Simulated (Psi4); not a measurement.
**C2HCl2 (SMILES [CH]=C(Cl)Cl): UMP3/6-311+G(d,p)**

What is the energy change on altering one bond length of C2HCl2 at UMP3/6-311+G**? 

Program for the calculation: Psi4 1.11.

**1. Starting point**

The species is C2HCl2 (5 atoms), typed as a doublet with charge 0. SMILES: `[CH]=C(Cl)Cl`. The shape is that of a GFN2-xTB optimisation.

Bond lengths: C1–C2 1.276 Å, C2–Cl3 1.716 Å, C2–Cl4 1.799 Å, C1–H5 1.057 Å. Angles: C1–C2–Cl3 126.8°, C1–C2–Cl4 121.6°, Cl3–C2–Cl4 111.6°, C2–C1–H5 146.9°.

**2. A single-point energy at UMP3/6-311+G(d,p)**

c2hcl2.xyz

```xyz
5
C2HCl2
C     -0.005870     0.986130     0.121480
C      0.156830    -0.278840     0.073800
Cl     1.405880    -1.182510     0.827250
Cl    -0.968320    -1.340400    -0.844390
H     -0.588520     1.815610    -0.178140
```

run.py

```python
import numpy as np
from ase.calculators.psi4 import Psi4
from ase.io import read

atoms = read('c2hcl2.xyz')
calc = Psi4(atoms=atoms, method='mp3', basis='6-311+G**', memory='1600MB', num_threads=1, charge=0, multiplicity=2, label='psi4-calc', reference='uhf')
calc.psi4.set_options({'puream': True, 'e_convergence': 1e-09, 'd_convergence': 1e-08, 'scf_type': 'pk', 'num_frozen_docc': 12, 'maxiter': 200})
atoms.calc = calc

print(f'energy: {atoms.get_potential_energy():.6f} eV')
```

Launch:

```
$ python run.py
```

psi4-calc.dat, shortened:

```text
[...]
  Running in c1 symmetry.
[...]
  Nuclear repulsion =  178.717731437003408
[...]
  Multiplicity = 2
[...]
  Nalpha       = 24
  Nbeta        = 23
[...]
   @UHF iter   3:  -995.23801496935266   -1.91478e-02   4.86327e-04 DIIS/ADIIS
[...]
   @UHF iter  18:  -995.24725496456608   -2.48519e-10   2.56161e-08 DIIS
[...]
   @S^2 Observed:                9.413791368E-01
[...]
	Number of basis functions in the DF-CC basis: 536
[...]
	DF-SCS-MP2 Total Energy (a.u.)     :  -995.74272536434432
	DF-SOS-MP2 Total Energy (a.u.)     :  -995.73427279213706
	DF-SCS(N)-MP2 Total Energy (a.u.)  :  -995.48968870964836
[...]
	DF-MP2 Total Energy (a.u.)         :  -995.75963050875919
[...]
	DF-MP3 Total Energy (a.u.)         :  -995.79335248133611
[...]
```

On the terminal:

```text
Memory set to   1.490 GiB by Python driver.
  Threads set to 1 by Python driver.

  Memory set to   1.490 GiB by Python driver.
  Threads set to 1 by Python driver.
energy: -27096.917315 eV
```

Wall time 11 s (1 thread of Intel Xeon Platinum 8488C (Sapphire Rapids), shared host); peak memory 0.48 GiB.

**3. The distorted shape at the same level**

c2hcl2.in

```
memory 1.6 GB

molecule m {
  0 2
  C      0.894268     1.835395     0.856046
  C      1.056968     0.570425     0.808366
  Cl     2.306018    -0.333245     1.561816
  Cl    -0.968320    -1.340400    -0.844390
  H      0.311618     2.664875     0.556426
  symmetry c1
  no_reorient
  no_com
}

set {
  reference uhf
  puream true
  e_convergence 1e-09
  d_convergence 1e-08
  scf_type pk
  num_frozen_docc 12
  maxiter 200
}

energy_value, wavefunction = energy("mp3/6-311+G**", return_wfn=True)
```

Launch:

```
$ psi4 -n 1 c2hcl2.in c2hcl2.out
```

c2hcl2.out, shortened:

```text
[...]
  Running in c1 symmetry.
[...]
  Nuclear repulsion =  141.875477594204057
[...]
  Multiplicity = 2
[...]
  Nalpha       = 24
  Nbeta        = 23
[...]
   @UHF iter   1:  -994.94894240100575   -8.50976e-01   3.65354e-03 DIIS/ADIIS
[...]
   @UHF iter  33:  -995.19853826632504   -7.36804e-10   6.95749e-08 DIIS
[...]
	Number of basis functions in the DF-CC basis: 536
[...]
	DF-SCS-MP2 Total Energy (a.u.)     :  -995.65611195488987
	DF-SOS-MP2 Total Energy (a.u.)     :  -995.64928210877417
	DF-SCS(N)-MP2 Total Energy (a.u.)  :  -995.41767119910662
[...]
	DF-MP2 Total Energy (a.u.)         :  -995.66977164712148
[...]
	DF-MP3 Total Energy (a.u.)         :  -995.71087095052303
[...]
```

It took 13 s on 1 thread of Intel Xeon Platinum 8488C (Sapphire Rapids), shared host; peak memory 0.47 GiB.

**4. Results**

At UMP3/6-311+G**, 12 core orbitals frozen:

| quantity | value |
| --- | --- |
| first shape: total energy | -995.79335 Eh |
| first shape: HOMO energy (Hartree–Fock orbitals) (highest over α and β) | -10.60 eV |
| first shape: LUMO energy (Hartree–Fock orbitals) (lowest over α and β) | 1.10 eV |
| first shape: correlation energy (12 core orbitals frozen) | -546.1 mEh |
| first shape: ⟨S²⟩ | 0.941 |
| distorted shape: total energy | -995.71087 Eh |
| distorted shape: HOMO energy (Hartree–Fock orbitals) (highest over α and β) | -10.92 eV |
| distorted shape: LUMO energy (Hartree–Fock orbitals) (lowest over α and β) | -1.08 eV |
| distorted shape: correlation energy (12 core orbitals frozen) | -512.3 mEh |
| distorted shape: ⟨S²⟩ | 1.606 |
| energy change with the C2–Cl4 bond stretched from 1.799 to 3.238 Å | 2.244 eV |

What this shows: With the C2–Cl4 bond stretched from 1.799 to 3.238 Å the energy rises by 2.24 eV (52 kcal/mol). The first shape isn't relaxed at this level, so the change isn't measured from a minimum. ⟨S²⟩ (first shape) is 0.94 where a pure doublet has 0.75: the reference is spin-contaminated. ⟨S²⟩ (distorted shape) is 1.61 where a pure doublet has 0.75: the reference is spin-contaminated.
